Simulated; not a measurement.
in.yaml

```yaml
crystal:
  periodic: [false, false, false]
  atoms:
    - {symbol: N, position_ang: [0.000000, 0.000000, -0.110433]}
    - {symbol: Mg, position_ang: [0.000000, 0.000000, -1.992133]}
    - {symbol: H, position_ang: [0.000000, 0.000000, 2.102567]}
basis:
  gaussian: {orbitals: STO-3G, fitting: {mean_field: def2-universal-jkfit}}
magnetization: {spin_polarized: false, initial_magnetization: 2}
correlation: {method: sc_nevpt2, electrons: outside_noble_gas}
output: {forces: true}
```

```sh
$ dft run in.yaml --threads 1 --pin off --events-out ev --progress --plain --max-ram 2393MiB
```

Question: How does this run end?

Answer: Refused. The input was made wrong on purpose (method needs an active space), so the run isn't a sound calculation of what was asked.
```
Error: this correlation method needs an active space: name one as the reference
```

The CCSD(T)/STO-3G run behind this (3 atoms in its input) lasted 0.03 s of wall time on one thread of Arm Neoverse V1. The host was shared with other jobs. The program was a development build.
